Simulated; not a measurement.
6H-SiC (P6₃mc, No. 186): high-frequency dielectric constant by level of theory

No measured value is used here.

```
level (code)           value  cell (Å³/atom)
---------------  -----------  --------------
LDA     7.04 ± 0.03           10.14
PBE     7.11 ± 0.04           10.50
PBEsol  7.18 ± 0.04           10.33
r²SCAN          ___           10.33
```

Task: Fill in the missing entries.

Result: 
- r²SCAN, value: 6.61

For crystals that are not cubic the mean over three axes is given.  A ± on a computed value is a rough bar: the spread of its extrapolation, a floor set from checks against published values, or a statistical error. LDA, PBE, PBEsol, r²SCAN: the relaxation kept the start's symmetry, and the relaxed cells have no imaginary phonons at Γ. Each level is taken at its own relaxed cell. Cutoffs and k meshes differ between the levels. The program's density-functional and Hartree–Fock values are scalar-relativistic unless marked +SOC, with PAW data made under PBE.
